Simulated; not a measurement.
Antifluorite Na2Se, treated with PBEsol-D3(BJ) (PAW).

Run with plane-wave cutoff 520 eV, 8×8×8 k mesh, Fermi–Dirac smearing 0.01 eV, scalar-relativistic PAW data made under PBE.

The direct gap at Γ against volume; x = 100 ln(V/24.366 Å³). One gap is withheld.

```csv
V (Å³/atom),x,gap (eV)
22.904,-6.19,2.350
23.391,-4.08,2.286
23.878,-2.02,2.224
24.366,0.00,2.166
24.853,1.98,2.109
25.340,3.92,2.056
25.828,5.83,?
```

Problem. Fit a straight line to the rows shown, give the volume deformation potential and predict the withheld gap.

Solution. Means of the 6 rows: x̄ = -1.065, ȳ = 2.1985 eV. Σ(x − x̄)(y − ȳ) = -2.0821 and Σ(x − x̄)² = 71.524, so the slope is -0.0291 eV per unit of x, and dE_g/d ln V = -2.9 eV. At x = 5.83: 2.1985 + (-0.0291) × (5.83 − (-1.065)) = 1.998 eV. The run gives 2.004 eV, 0.006 eV above the line.

Spin–orbit coupling is not included.

Note: the volume lies 7 % below that of the published cell.
